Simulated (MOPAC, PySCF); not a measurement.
C4H8, SMILES `C(=C\C)/C`, neutral singlet in the gas phase. 

Cartesian coordinates (Å):
```xyz
12

C      1.9395     0.1537     0.1141
C      0.4816     0.1776     0.4207
C     -0.4816    -0.1776    -0.4207
C     -1.9395    -0.1537    -0.1141
H      2.1262    -0.1967    -0.9031
H      2.4795    -0.5023     0.8045
H      2.3831     1.1493     0.2178
H      0.2009     0.5155     1.4180
H     -0.2009    -0.5155    -1.4180
H     -2.1262     0.1967     0.9031
H     -2.3831    -1.1493    -0.2178
H     -2.4795     0.5023    -0.8045
```
Charge 0, multiplicity 1.

All levels are single points at this geometry (PBE0-D3(BJ)/def2-TZVP); Pople sets use spherical d functions. Orbital energies aren't observables, and empty levels follow the basis.

```csv
level,HOMO (eV),LUMO (eV),gap (eV),dipole (D),"vertical IE, Delta-SCF (eV)"
B3LYP-D3(BJ)/def2-TZVP in PySCF,-6.69,0.50,7.19,0.00,9.10
M06-2X/def2-TZVP in PySCF,-8.11,1.65,9.76,0.00,9.21
PBE-D3(BJ)/def2-TZVP in PySCF,-5.78,-0.30,5.48,0.00,9.02
B3LYP/3-21G in PySCF,-6.45,1.13,7.57,0.00,–
B3LYP/6-311+G** in PySCF,-6.70,0.29,6.99,0.00,–
BP86/6-31G* in PySCF,-5.56,0.10,5.66,0.00,–
M06-2X/6-31G* in PySCF,-7.90,2.17,10.08,0.00,–
PBE/6-31G* in PySCF,-5.47,0.20,5.66,0.00,8.84
SVWN5/6-31G* in PySCF,-5.56,0.05,5.60,0.00,9.00
HF/STO-3G in PySCF,-7.91,8.82,16.74,0.00,–
PM3 in MOPAC,-9.73,1.15,10.88,0.00,–
PM6 in MOPAC,-9.53,1.52,11.05,0.00,–
PM7 in MOPAC,-9.64,1.32,10.95,0.00,–
```
